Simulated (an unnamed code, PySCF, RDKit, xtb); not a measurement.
# BHO2: from the formula to a structure, part 2 of 2

Given the formula BHO2 and nothing else, which arrangement of the atoms is the most stable in the gas at 298.15 K, and what are its properties?

xtb, the unnamed code and PySCF; isolated molecules. Earlier steps stand in the parts before.

## 13. Frequencies after a tight-binding relaxation (GFN2-xTB)

start.xyz

```xyz
4
c321
B      0.131320     0.527410     0.168347
O     -0.360565     1.084611     1.140353
O      0.655140    -0.035278    -0.921219
H      1.022375    -0.930194    -0.797091
```

Command:

```sh
$ xtb start.xyz --gfn 2 --ohess tight
```

The log of the run, cut to the lines that bear on the results:

```text
* xtb version 6.7.1
[...]
          :  # basis functions                  13          :
[...]
          :  # electrons                        16          :
[...]
          :  Hamiltonian                  GFN2-xTB          :
[...]
          :  net charge                          0          :
          :  unpaired electrons                  0          :
[...]
   *** convergence criteria satisfied after 13 iterations ***
[...]
   *** GEOMETRY OPTIMIZATION CONVERGED AFTER 10 ITERATIONS ***
[...]
   *** convergence criteria satisfied after 3 iterations ***
[...]
         ::                     SUMMARY                     ::
         :::::::::::::::::::::::::::::::::::::::::::::::::::::
         :: total energy              -9.962915433324 Eh    ::
         :: gradient norm              0.000354927083 Eh/a0 ::
         :: HOMO-LUMO gap              8.807302486986 eV    ::
         ::.................................................::
         :: SCC energy               -10.054335345341 Eh    ::
         :: -> isotropic ES            0.076913577990 Eh    ::
         :: -> anisotropic ES          0.002931249019 Eh    ::
         :: -> anisotropic XC         -0.001898527005 Eh    ::
         :: -> dispersion             -0.000918213151 Eh    ::
         :: repulsion energy           0.091419912017 Eh    ::
         :: add. restraining           0.000000000000 Eh    ::
         :: total charge               0.000000000000 e     ::
         :::::::::::::::::::::::::::::::::::::::::::::::::::::
[...]
         8        2.0000           -0.4691829             -12.7671 (HOMO)
         9                         -0.1455204              -3.9598 (LUMO)
[...]
     #   Z          covCN         q      C6AA      α(0)
     1   5          1.577     0.495    31.960    11.914
     2   8          0.789    -0.410    21.911     6.274
     3   8          1.594    -0.422    21.323     6.232
     4   1          0.806     0.337     0.618     1.235
[...]
molecular dipole:
                 x           y           z       tot (Debye)
 q only:        0.538      -0.911      -0.526
   full:        0.713      -1.198      -0.713       3.980
molecular quadrupole (traceless):
[...]
          | TOTAL ENERGY               -9.962915433324 Eh   |
          | TOTAL ENTHALPY             -9.939104612953 Eh   |
          | TOTAL FREE ENERGY          -9.966828326290 Eh   |
          | GRADIENT NORM               0.000354919198 Eh/α |
[...]
```

## 14. Electronic excitations (TD-B3LYP/def2-SVPD)

An in-house driver calls PySCF's response routines at TD-B3LYP/def2-SVPD; it has no typed input.

The log of the run:

```text
coarse grid: 3880 points
cycle   1  E = -175.6404687889  dE =  4.076e-01  |g| = 9.758e-01  |ddm| = 2.740e+00
cycle   2  E = -174.8447424343  dE =  7.957e-01  |g| = 2.154e+00  |ddm| = 2.337e+00
cycle   3  E = -175.8065216461  dE = -9.618e-01  |g| = 3.557e-01  |ddm| = 1.704e+00
cycle   4  E = -175.8301763942  dE = -2.365e-02  |g| = 9.969e-02  |ddm| = 3.142e-01
cycle   5  E = -175.8318991904  dE = -1.723e-03  |g| = 1.382e-02  |ddm| = 7.968e-02
cycle   6  E = -175.8319421948  dE = -4.300e-05  |g| = 3.752e-03  |ddm| = 2.591e-02
cycle   7  E = -175.8319451583  dE = -2.963e-06  |g| = 4.704e-04  |ddm| = 3.360e-03
final grid: 39000 points
cycle   8  E = -175.8731858340  dE = -2.203e-05  |g| = 4.562e-03  |ddm| = 2.810e-02
cycle   9  E = -175.8731691952  dE =  1.664e-05  |g| = 1.035e-02  |ddm| = 9.463e-03
cycle  10  E = -175.8731898528  dE = -2.066e-05  |g| = 3.787e-04  |ddm| = 6.979e-03
cycle  11  E = -175.8731898637  dE = -1.091e-08  |g| = 3.103e-04  |ddm| = 4.636e-04
cycle  12  E = -175.8731898810  dE = -1.728e-08  |g| = 3.147e-05  |ddm| = 2.198e-04
cycle  13  E = -175.8731898812  dE = -1.934e-10  |g| = 4.650e-06  |ddm| = 3.312e-05
converged SCF energy = -175.8731898812

Static polarisability (au): isotropic 21.046, principal 17.103 18.021 28.014

Singlet excitations
state   eV       nm        f      main configurations
  1   6.8707    180.5   0.00562   H->L 0.99
  2   7.2077    172.0   0.01590   H-1->L 0.99
  3   8.2482    150.3   0.00115   H->L+1 0.67, H->L+2 0.31
  4   8.8318    140.4   0.00472   H-1->L+1 0.44, H->L+3 0.34, H-1->L+2 0.15
  5   9.0434    137.1   0.01194   H-2->L 0.93
  6   9.1038    136.2   0.05086   H->L+2 0.62, H->L+1 0.30
  7   9.2459    134.1   0.00117   H-1->L+3 0.90
  8   9.4464    131.3   0.05515   H-1->L+2 0.58, H-1->L+1 0.38

Triplet excitations (Tamm-Dancoff, eV): 6.6381 6.9446 7.4535
```

The roots found:

| excited state | energy (eV) | strength |
| --- | --- | --- |
| 1 | 6.871 | 0.0056 |
| 2 | 7.208 | 0.0159 |
| 3 | 8.248 | 0.0011 |
| 4 | 8.832 | 0.0047 |
| 5 | 9.043 | 0.0119 |
| 6 | 9.104 | 0.0509 |
| 7 | 9.246 | 0.0012 |
| 8 | 9.446 | 0.0551 |

## 15. NMR shieldings (GIAO PBE0/pcSseg-1)

An in-house driver calls PySCF's response routines at GIAO PBE0/pcSseg-1; it has no typed input.

The log of the run:

```text
coarse grid: 3880 points
cycle   1  E = -175.5713435153  dE =  3.970e-01  |g| = 9.320e-01  |ddm| = 1.768e+00
cycle   2  E = -175.0290142880  dE =  5.423e-01  |g| = 1.876e+00  |ddm| = 1.370e+00
cycle   3  E = -175.7195968434  dE = -6.906e-01  |g| = 3.146e-01  |ddm| = 1.038e+00
cycle   4  E = -175.7375000097  dE = -1.790e-02  |g| = 7.623e-02  |ddm| = 1.742e-01
cycle   5  E = -175.7384263459  dE = -9.263e-04  |g| = 1.216e-02  |ddm| = 3.573e-02
cycle   6  E = -175.7384563188  dE = -2.997e-05  |g| = 3.304e-03  |ddm| = 8.933e-03
cycle   7  E = -175.7384584765  dE = -2.158e-06  |g| = 4.093e-04  |ddm| = 1.756e-03
final grid: 39000 points
cycle   8  E = -175.7760728159  dE = -6.457e-06  |g| = 1.162e-02  |ddm| = 1.304e-02
cycle   9  E = -175.7760064311  dE =  6.638e-05  |g| = 2.237e-02  |ddm| = 1.474e-02
cycle  10  E = -175.7760957634  dE = -8.933e-05  |g| = 2.176e-03  |ddm| = 1.031e-02
cycle  11  E = -175.7760966010  dE = -8.376e-07  |g| = 1.308e-04  |ddm| = 9.875e-04
cycle  12  E = -175.7760966038  dE = -2.869e-09  |g| = 3.186e-05  |ddm| = 6.879e-05
cycle  13  E = -175.7760966040  dE = -1.997e-10  |g| = 4.430e-06  |ddm| = 2.057e-05
converged SCF energy = -175.7760966040

GIAO shielding tensors (ppm)
atom      isotropic    diamagn.    paramagn.     s11        s22        s33       span
  0 B       89.416     205.970    -116.554     22.870     24.142    221.236    198.367
  1 O      168.497     394.287    -225.790     18.265     86.734    400.492    382.226
  2 O      312.815     386.875     -74.060    275.651    291.549    371.246     95.595
  3 H       28.231      29.326      -1.095     20.699     22.514     41.480     20.781
```

Isotropic shieldings, averaged over atoms that the bond graph makes equivalent (absolute, not shifts):

| atoms | shielding (ppm) |
| --- | --- |
| B1 | 89.4 |
| O2 | 168.5 |
| O3 | 312.8 |
| H4 | 28.23 |

## 16. The cation at the same geometry (PBE0/def2-TZVPD)

input.yaml

```yaml
crystal:
  periodic: [false, false, false]
  atoms:
    - {symbol: B, position_ang: [0.131320, 0.527410, 0.168347]}
    - {symbol: O, position_ang: [-0.360565, 1.084611, 1.140353]}
    - {symbol: O, position_ang: [0.655140, -0.035278, -0.921219]}
    - {symbol: H, position_ang: [1.022375, -0.930194, -0.797091]}
basis:
  gaussian: {orbitals: def2-TZVPD}
hamiltonian: {xc: {name: PBE0}}
total_charge: 1
magnetization: {spin_polarized: true, initial_magnetization: 1}
```

Command:

```sh
$ dft run input.yaml --threads 1 --pin off --max-ram 2610MiB --events-out events.jsonl --progress --plain --runs-dir runs
```

The log of the run:

```text
Warning: RAYON_NUM_THREADS=1 ignored (pool sized by the plan → 1); use --threads N
[... 2 set-up lines as earlier in the session ...]
  parameter a = 0.25
  parameter kappa = 0.804
  parameter beta = 0.06672455060314922
  exchange = (1 - a)*pbe_x(kappa = kappa, mu = beta*pi^2/3) + a*exact_x
  correlation = pbe_c(beta = beta)
584 factors; their error is unknown
mean field evaluation 1: about -4762.8188 eV, gradient 5.9e1 eV
mean field evaluation 2: about -4749.9375 eV, gradient 8.2e1 eV
mean field evaluation 4: about -4773.0164 eV, gradient 8.9e0 eV
mean field evaluation 8: about -4773.3250 eV, gradient 1.5e-1 eV
mean field evaluation 16: about -4773.3383 eV, gradient 1.5e-4 eV
mean field -4773.33825381 eV, -175.4169453427 hartree, gradient 1.5e-5 eV, S^2 0.763226; 1 other end points of the search recorded, 0 dependent functions left out
reference -4773.33828487 eV, -175.4169464841 hartree; 11, 10 occupied and 115, 116 virtual orbitals, 584 factors
Total energy: -4773.33828487 eV, -175.4169464841 hartree
```

Run time: 6.9 s. Hardware: 1 thread of Arm Neoverse V1, shared host.

Difference from the parent: 12.18 eV.

## 17. The anion at the same geometry (PBE0/def2-TZVPD)

input.yaml, as its differences from that of step 16:

```diff
@@ -8,5 +8,11 @@
 basis:
-  gaussian: {orbitals: def2-TZVPD}
-hamiltonian: {xc: {name: PBE0}}
-total_charge: 1
-magnetization: {spin_polarized: true, initial_magnetization: 1}
+  gaussian:
+    orbitals: def2-TZVPD
+total_charge: -1
+magnetization:
+  spin_polarized: true
+  initial_magnetization: 1
+hamiltonian:
+  xc: pbe0
+scf:
+  lower_state_search: off
```

Command:

```sh
$ dft run input.yaml --threads 1 --pin off --max-ram 2610MiB --events-out events.jsonl --progress --plain --runs-dir runs
```

The log of the run, cut to the lines that bear on the results:

```text
Warning: RAYON_NUM_THREADS=1 ignored (pool sized by the plan → 1); use --threads N
[... 2 set-up lines as earlier in the session ...]
[...]
584 factors; their error is unknown
[...]
a density is far from that of the atoms, so the factors are made again for it
844 factors; integrals over basis functions are off by at most 1.1e-3 eV
mean field -4785.32467105 eV, -175.8574380513 hartree, gradient 2.6e-6 eV, S^2 0.750395; 0 other end points of the search recorded, 0 dependent functions left out
reference -4785.32469995 eV, -175.8574391134 hartree; 12, 11 occupied and 114, 115 virtual orbitals, 844 factors
Total energy: -4785.32469995 eV, -175.8574391134 hartree
Checks for a lower state left out: stability, starts, cluster_reference, orbital_swaps, neighbouring_geometries, increment
```

Wall time 3.9 s (1 thread of Arm Neoverse V1, shared host).

Parent less the species with the added electron: -0.19 eV. The extra electron isn't bound at this geometry, so the number measures the basis, not the molecule.

## 18. The triplet at the same geometry (PBE0/def2-TZVPD)

input.yaml, as its differences from that of step 17:

```diff
@@ -10,9 +10,6 @@
     orbitals: def2-TZVPD
-total_charge: -1
 magnetization:
   spin_polarized: true
-  initial_magnetization: 1
+  initial_magnetization: 2
 hamiltonian:
-  xc: pbe0
-scf:
-  lower_state_search: off
+  xc: {name: PBE0}
```

Command:

```sh
$ dft run input.yaml --threads 1 --pin off --max-ram 2610MiB --events-out events.jsonl --progress --plain --runs-dir runs
```

The log of the run, cut to the lines that bear on the results:

```text
Warning: RAYON_NUM_THREADS=1 ignored (pool sized by the plan → 1); use --threads N
[... 7 set-up lines as earlier in the session ...]
584 factors; their error is unknown
mean field evaluation 1: about -4774.8725 eV, gradient 3.3e1 eV
mean field evaluation 2: about -4771.0805 eV, gradient 4.7e1 eV
mean field evaluation 4: about -4778.4654 eV, gradient 6.8e0 eV
mean field evaluation 8: about -4778.6470 eV, gradient 1.9e-1 eV
mean field evaluation 16: about -4778.6610 eV, gradient 1.0e-3 eV
mean field evaluation 32: about -4778.3249 eV, gradient 5.9e0 eV
mean field -4778.66103550 eV, -175.6125539620 hartree, gradient 1.0e-5 eV, S^2 2.012009; 5 other end points of the search recorded, 0 dependent functions left out
reference -4778.66106963 eV, -175.6125552159 hartree; 12, 10 occupied and 114, 116 virtual orbitals, 584 factors
Total energy: -4778.66106963 eV, -175.6125552159 hartree
```

It took 8.7 s on 1 thread of Arm Neoverse V1, shared host.

It lies 6.85 eV above the singlet.

## 19. Stability of the closed-shell solution (PBE0/def2-SVP)

job.py

```python
from pyscf import gto, dft

mol = gto.M(
    atom='''
B    0.131320   0.527410   0.168347
O   -0.360565   1.084611   1.140353
O    0.655140  -0.035278  -0.921219
H    1.022375  -0.930194  -0.797091
''',
    max_memory=1860,
    verbose=3,
    basis='def2-svp',
)

calc0 = dft.RKS(mol)
calc0.xc = 'pbe0'
calc0 = calc0.density_fit(auxbasis='def2-universal-jkfit')
calc0.grids.level = 3
calc0.max_cycle = 100
calc0.kernel()
if not calc0.converged:
    calc0 = calc0.newton().run(calc0.mo_coeff, calc0.mo_occ)

e_tot = calc0.e_tot
print('E(%s) = %.9f' % ('PBE0', e_tot))
mo_i, mo_e, stable_i, stable_e = calc0.stability(internal=True, external=True, return_status=True)
print('stable: internal', stable_i, 'external', stable_e)
```

Command:

```sh
$ OMP_NUM_THREADS=1 python job.py
```

The log of the run:

```text
converged SCF energy = -175.654828172106
E(PBE0) = -175.654828172
<class 'pyscf.df.df_jk.DFRKS'> wavefunction is stable in the internal stability analysis
<class 'pyscf.df.df_jk.DFRKS'> wavefunction is stable in the real -> complex stability analysis
<class 'pyscf.df.df_jk.DFRKS'> wavefunction is stable in the RHF/RKS -> UHF/UKS stability analysis
stable: internal True external True
```

## 20. What came out

The summary covers parts 1 to 2.

| quantity | value |
| --- | --- |
| lowest structure found | O=BO, singlet, Cs |
| next finalist | B=[O+][O-], singlet, 157.3 kcal/mol higher in G |
| share at equilibrium, among the finalists | 100.0 % |
| funnel | 9 starts, 4 minima at GFN2-xTB, 7 screening runs, 3 relaxed, 2 ranked |
| harmonic wavenumbers, lowest and highest (BLYP-D3(BJ)/def2-SVP) | 433 and 3726 cm⁻¹ |
| rotational constants, same geometry | 23.98, 0.3049, 0.301 cm⁻¹ |
| dipole moment (PBE0/def2-TZVPD) | 3.86 D |
| HOMO energy (PBE0/def2-TZVPD) | -9.40 eV |
| LUMO energy (PBE0/def2-TZVPD) | -0.98 eV |
| HOMO–LUMO gap (PBE0/def2-TZVPD) | 8.42 eV |
| lowest excitation (TD-B3LYP/def2-SVPD) | 6.87 eV (f = 0.006) |
| strongest of the states computed, same level | 9.45 eV (f = 0.055) |
| lowest triplet excitation, same level, Tamm-Dancoff | 6.64 eV |
| vertical ionisation energy | 12.18 eV |
| vertical electron affinity | -0.19 eV (unbound: the value depends on the basis) |
| vertical triplet less singlet | +6.85 eV |

**Reading.** The search ends on `O=BO`. Among the finalists first place is clear (157.3 kcal/mol); structures outside the list aren't covered. GFN2-xTB, HF/STO-3G, r2SCAN-D4/def2-SVP, BLYP-D3(BJ)/def2-SVP, HF/def2-TZVPP and MP2/def2-TZVPP already put its bonding pattern lowest among the structures in one piece. A large T1 diagnostic among the finalists warns that one reference determinant may not suffice. It concerns: the finalist B=[O+][O-] (singlet). Lowest found is not proven lowest: the search is finite, and each finalist counts with one conformer.
